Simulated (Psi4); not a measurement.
# C3H8S (2-propanethiol) at SVWN5/cc-pVDZ

What is the vertical ionisation energy of C3H8S (2-propanethiol) at SVWN5/cc-pVDZ? 

Program for the calculation: Psi4 1.11.

2 further runs of the same task are left out: 2 set aside as unsound or not needed.

## 1. The molecule

C3H8S has 12 atoms, charge 0, and is taken as a singlet. SMILES: `CC(C)S`. The shape is that of a PBE0-D4/def2-TZVP optimisation. This is one conformer, not always the lowest.

Bond lengths: C1–C2 1.518 Å, C2–C3 1.518 Å, C2–S4 1.822 Å, C1–H5 1.090 Å, C1–H6 1.094 Å, C1–H7 1.094 Å, C2–H8 1.095 Å, C3–H9 1.095 Å, C3–H10 1.094 Å, C3–H11 1.090 Å, S4–H12 1.344 Å. Some angles: C1–C2–C3 112.3°, C1–C2–S4 111.9°, C3–C2–S4 111.9°, C1–C2–H8 109.0°, C3–C2–H8 109.0°, S4–C2–H8 102.2°, C2–C1–H5 111.4°, C2–C1–H6 110.6°, C2–C1–H7 110.4°, C2–C3–H9 110.4°.

## 2. Energy and forces at SVWN5/cc-pVDZ

c3h8s.xyz

```xyz
12
C3H8S
C     -0.718200     0.903300    -0.645500
C      0.229200    -0.261600    -0.424100
C      0.999400    -0.139100     0.877800
S     -0.623700    -1.866000    -0.560300
H     -1.246200     0.810700    -1.595000
H     -1.464100     0.948900     0.153100
H     -0.167900     1.849300    -0.642300
H      0.939900    -0.306500    -1.256300
H      1.569200     0.795200     0.898300
H      0.314200    -0.130300     1.730200
H      1.691000    -0.971700     1.009800
H     -1.445700    -1.687500     0.488200
```

c3h8s.py

```python
import psi4

psi4.set_memory(1600000000)
psi4.set_num_threads(1)
psi4.set_output_file('run.log', False)

with open('c3h8s.xyz') as f:
    atoms = ''.join(f.readlines()[2:])
m = psi4.geometry('0 1\n' + atoms + 'symmetry c1\nno_reorient\nno_com')

psi4.set_options({
    'basis': 'cc-pVDZ',
    'puream': True,
    'e_convergence': 1e-09,
    'd_convergence': 1e-08,
    'scf_type': 'pk',
    'dft_radial_points': 99,
    'dft_spherical_points': 590,
})

e_tot, wfn = psi4.gradient('scf', dft_functional={"name": "SVWN5", "x_functionals": {"LDA_X": {}}, "c_functionals": {"LDA_C_VWN": {}}}, return_wfn=True)
print('gradient / Eh bohr^-1')
print(e_tot.np.round(6))
print(f'energy = {wfn.energy():.10f} Eh')
for k, v in sorted(psi4.core.scalar_variables().items()):
    print(f'{k:45s} {v:18.10f}')
```

Run with:

```bash
$ python c3h8s.py
```

run.log:

```text
[...]
  Running in c1 symmetry.
[...]
  Nuclear repulsion =  170.634559775542044
[...]
  Multiplicity = 1
[...]
  Nalpha       = 21
  Nbeta        = 21
[...]
    Number of basis functions: 100
[...]
   @RKS iter   1:  -514.21460061364883    2.42161e-01   1.03563e-02 ADIIS/DIIS
[...]
   @RKS iter  12:  -514.81091533433664   -3.29692e-12   6.21083e-09 DIIS
[...]
    Orbital Energies [Eh]
    ---------------------
    Doubly Occupied:
       1A    -87.704434     2A     -9.818590     3A     -9.775855
       4A     -9.775833     5A     -7.624224     6A     -5.682053
       7A     -5.677759     8A     -5.669461     9A     -0.747096
      10A     -0.637966    11A     -0.622822    12A     -0.519012
      13A     -0.418408    14A     -0.402578    15A     -0.375399
      16A     -0.345776    17A     -0.345216    18A     -0.310463
      19A     -0.298795    20A     -0.277868    21A     -0.197601
[...]
  @RKS Final Energy:  -514.81091533433664
   => Energetics <=
    Nuclear Repulsion Energy =            170.6345597755420442
    One-Electron Energy =               -1047.5596984208968934
    Two-Electron Energy =                 404.5106476046443049
    DFT Exchange-Correlation Energy =     -42.3964242936260760
    Empirical Dispersion Energy =           0.0000000000000000
    VV10 Nonlocal Energy =                  0.0000000000000000
    Total Energy =                       -514.8109153343366415
[...]
 Multipole Moments:
 ------------------------------------------------------------------------------------
     Multipole            Electronic (a.u.)      Nuclear  (a.u.)        Total (a.u.)
 ------------------------------------------------------------------------------------
 L = 1.  Multiply by 2.5417464519 to convert [e a0] to [Debye]
 Dipole X            :         12.8104958          -12.7110538            0.0994420
 Dipole Y            :         48.8168592          -48.2490544            0.5678048
 Dipole Z            :         17.9066923          -17.6303889            0.2763035
 Magnitude           :                                                    0.6392454
[...]
  -Total Gradient:
     Atom            X                  Y                   Z
    ------   -----------------  -----------------  -----------------
       1       -0.010169016211     0.011664773707    -0.001753029280
       2        0.007280723614    -0.005645664886    -0.011973905369
       3        0.007182596833     0.001014644798     0.013683683114
       4       -0.007296477699     0.005568555746     0.012034063810
       5        0.006218093255     0.001319642720     0.010801709479
       6        0.008464316475    -0.000313983399    -0.009492514853
       7       -0.006088499819    -0.010674720126    -0.000282133559
       8       -0.007998723013     0.001044238733     0.009725504027
       9       -0.006177414507    -0.010534477192    -0.000393284601
      10        0.008255359506    -0.000176809209    -0.009695616558
      11       -0.007691014641     0.009757262026    -0.001546362053
      12        0.008020102543    -0.003024251495    -0.011108707824
[...]
```

On the terminal:

```text
gradient / Eh bohr^-1
[[-0.010169  0.011665 -0.001753]
 [ 0.007281 -0.005646 -0.011974]
 [ 0.007183  0.001015  0.013684]
 [-0.007296  0.005569  0.012034]
 [ 0.006218  0.00132   0.010802]
 [ 0.008464 -0.000314 -0.009493]
 [-0.006088 -0.010675 -0.000282]
 [-0.007999  0.001044  0.009726]
 [-0.006177 -0.010534 -0.000393]
 [ 0.008255 -0.000177 -0.009696]
 [-0.007691  0.009757 -0.001546]
 [ 0.00802  -0.003024 -0.011109]]
energy = -514.8109153343 Eh
CURRENT ENERGY                                   -514.8109153343
CURRENT REFERENCE ENERGY                         -514.8109153343
DD SOLVATION ENERGY                                 0.0000000000
DFT FUNCTIONAL TOTAL ENERGY                      -514.8109153343
DFT TOTAL ENERGY                                 -514.8109153343
DFT VV10 ENERGY                                     0.0000000000
DFT XC ENERGY                                     -42.3964242936
GRID ELECTRONS ALPHA                               20.9999986364
GRID ELECTRONS BETA                                20.9999986364
GRID ELECTRONS TOTAL                               41.9999972729
NUCLEAR REPULSION ENERGY                          170.6345597755
ONE-ELECTRON ENERGY                             -1047.5596984209
PCM POLARIZATION ENERGY                             0.0000000000
PE ENERGY                                           0.0000000000
SCF ITERATION ENERGY                             -514.8109153343
SCF ITERATIONS                                     12.0000000000
SCF TOTAL ENERGY                                 -514.8109153343
TWO-ELECTRON ENERGY                               404.5106476046
XC GRID RADIAL POINTS                              99.0000000000
XC GRID SPHERICAL POINTS                          590.0000000000
XC GRID TOTAL POINTS                           653213.0000000000
```

Run time: 41 s. Hardware: 1 thread of Intel Xeon 6975P-C (Granite Rapids), shared host; peak memory 0.75 GiB.

## 3. The doublet cation, same level

c3h8s.in

```
memory 1600 MB

molecule mol {
  1 2
  C     -0.718200     0.903300    -0.645500
  C      0.229200    -0.261600    -0.424100
  C      0.999400    -0.139100     0.877800
  S     -0.623700    -1.866000    -0.560300
  H     -1.246200     0.810700    -1.595000
  H     -1.464100     0.948900     0.153100
  H     -0.167900     1.849300    -0.642300
  H      0.939900    -0.306500    -1.256300
  H      1.569200     0.795200     0.898300
  H      0.314200    -0.130300     1.730200
  H      1.691000    -0.971700     1.009800
  H     -1.445700    -1.687500     0.488200
  units angstrom
  symmetry c1
  no_reorient
  no_com
}

set {
  basis                cc-pVDZ
  reference            uks
  puream               true
  e_convergence        1e-09
  d_convergence        1e-08
  scf_type             pk
  dft_radial_points    99
  dft_spherical_points 590
  maxiter              200
}

result, w = gradient("scf", dft_functional={"name": "SVWN5", "x_functionals": {"LDA_X": {}}, "c_functionals": {"LDA_C_VWN": {}}}, return_wfn=True)
oeprop(w, "LOWDIN_CHARGES", "DIPOLE", "QUADRUPOLE")
```

Run with:

```bash
$ psi4 -n 1 c3h8s.in c3h8s.out
```

c3h8s.out (excerpt; [...] marks lines left out):

```text
[...]
  Running in c1 symmetry.
[...]
  Nuclear repulsion =  170.634559775542044
[...]
  Multiplicity = 2
[...]
  Nalpha       = 21
  Nbeta        = 20
[...]
    Number of basis functions: 100
[...]
   @UKS iter   1:  -513.91070934783670    5.46053e-01   1.00888e-02 DIIS/ADIIS
[...]
   @UKS iter  14:  -514.47793832854518   -4.54747e-13   6.83256e-09 DIIS
[...]
   @S^2 Observed:                7.513856917E-01
[...]
  @UKS Final Energy:  -514.47793832854518
   => Energetics <=
    Nuclear Repulsion Energy =            170.6345597755420442
    One-Electron Energy =               -1037.1632670058243093
    Two-Electron Energy =                 394.1296978781305711
    DFT Exchange-Correlation Energy =     -42.0789289763934349
    Empirical Dispersion Energy =           0.0000000000000000
    VV10 Nonlocal Energy =                  0.0000000000000000
    Total Energy =                       -514.4779383285451786
[...]
  -Total Gradient:
     Atom            X                  Y                   Z
    ------   -----------------  -----------------  -----------------
       1        0.010405021158     0.017104184862    -0.001765507459
       2       -0.006824419828    -0.006718170040     0.003193409137
       3        0.011736844073     0.016177121565    -0.000534733543
       4       -0.016714447614    -0.009725076698     0.012189707886
       5        0.005844393104    -0.001274173286     0.011621253019
       6        0.008477159319    -0.003040864037    -0.009620983281
       7       -0.011237988722    -0.007754086131    -0.000706655020
       8       -0.007478700633     0.003325390169     0.010698394711
       9       -0.004551503311    -0.011723938730     0.005187446297
      10        0.006825401114    -0.002029641845    -0.011104714044
      11       -0.009852396553     0.008249043366    -0.002312340787
      12        0.013370633036    -0.002590517015    -0.016845771037
[...]
```

Wall time 42 s (1 thread of Intel Xeon 6975P-C (Granite Rapids), shared host); peak memory 0.75 GiB.

## 4. Outcome

Level: SVWN5/cc-pVDZ.

```
                                          quantity          value
                       singlet C3H8S: total energy  -514.81092 Eh
                      singlet C3H8S: dipole moment         1.62 D
                        singlet C3H8S: HOMO energy       -5.38 eV
                        singlet C3H8S: LUMO energy       -0.14 eV
                      singlet C3H8S: HOMO–LUMO gap        5.23 eV
           singlet C3H8S: largest force on an atom     0.801 eV/Å
                      doublet cation: total energy  -514.47794 Eh
doublet cation: HOMO energy (highest over α and β)      -13.62 eV
 doublet cation: LUMO energy (lowest over α and β)      -12.62 eV
                              doublet cation: ⟨S²⟩          0.751
          doublet cation: largest force on an atom     1.175 eV/Å
vertical ionisation energy (to the doublet cation)       9.061 eV
```

In words: The vertical ionisation energy comes to 9.06 eV (209 kcal/mol). The largest force (singlet C3H8S) is 0.80 eV/Å: the shape isn't a stationary point for this species at this level. The negative HOMO energy of the first species, 5.38 eV, lies 3.68 eV below that difference.
